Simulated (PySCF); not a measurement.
Worked example for propionaldehyde: ionisation energy to the radical cation

Structure: `CCC=O` (C3H6O).

Energies: ωB97X-D3(BJ)/ma-def2-TZVP (PySCF, density fitting, integration grid level 2) on PBE0-D3(BJ)/ma-def2-SVP structures. The prefix ma- adds one diffuse s and one diffuse p function on all atoms but H. ωB97X-D3(BJ) is ωB97X-V with D3(BJ) in place of VV10. Zero-point energies come from unscaled PBE0-D3(BJ)/ma-def2-SVP harmonic frequencies.

```
         state       structure       E / Eh
        parent          parent  -193.297605
radical cation          parent  -192.927874
radical cation  radical cation  -192.929826
        parent  radical cation  -193.294178
```

Zero-point energy of the radical cation less that of the parent: -0.094 eV. 1 Eh = 27.2114 eV.

Problem. Work out the vertical and adiabatic ionisation energy.

Solution. Vertical: (-192.927874) − (-193.297605) = 0.369731 Eh = 10.06 eV. Adiabatic: 0.367779 Eh = 10.008 eV, and 9.91 eV with zero-point energy.

Problem. And the inner reorganisation energy of self-exchange?

Solution. The radical cation relaxes by 53.1 meV and the parent by 93.3 meV, so λ = 146 meV.

Run times: 5 timed runs behind this (inputs of 10 atoms) took 9.1 s to 16 min of wall time each (median 19 s), on one thread of Arm Neoverse N1. The hosts were shared with other jobs.
